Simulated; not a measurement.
Two isomers of C4H7N: A = `C#CCCN`, B = `CC#CNC`.

Computed with an electronic-structure code on PBE0-D4/def2-TZVP structures; ΔE is electronic, products minus reactants. CCSD(T)/CBS adds triple-zeta CCSD(T) − MP2 to the extrapolated MP2 energy (def2 sets, frozen cores). DFT in def2-TZVPP. B3LYP here is the variant with VWN-RPA as its local correlation; programs differ in this. Each species was taken in one conformer, which may not be the lowest.

Which is lower in electronic energy at CCSD(T)/CBS, and by how much? (An estimate is asked.)

The calculation gave: A, by 23.4 kJ/mol.

Give E(B) − E(A) in kJ/mol with CCSD(T)/def2-TZVPP, CCSD/def2-TZVPP, MP2/def2-TZVPP, r2SCAN-D4, PBE0-D4, ωB97M-V, B3LYP. (An estimate is asked.)

Computed: CCSD(T)/def2-TZVPP 21.9, CCSD/def2-TZVPP 21.7, MP2/def2-TZVPP 20.6, r2SCAN-D4 6.5, PBE0-D4 4.4, ωB97M-V 15.4, B3LYP 3.2. None reverses the order clearly.

Largest T1 diagnostic: 0.011.

From PBE to PBE0 (25 % exact exchange), in def2-TZVPP and without D4, E(B) − E(A) moves by +3.7 kJ/mol. In def2-TZVPP, CCSD(T) changes the Hartree–Fock value by +8.6 kJ/mol (the triples alone add +0.3 kJ/mol) and MP2 changes it by +7.3 kJ/mol.

Wall-clock times of runs on species here (12 atoms): PBE0-D4/def2-TZVPP single point (2 runs), 1.9 to 3.8 s each; CCSD(T)/def2-TZVPP single point (2 runs), 2 to 3.6 min each. They ran on 4 threads of Arm Neoverse N1 or Arm Neoverse V2. The hosts were shared with other jobs. The program was a development build.
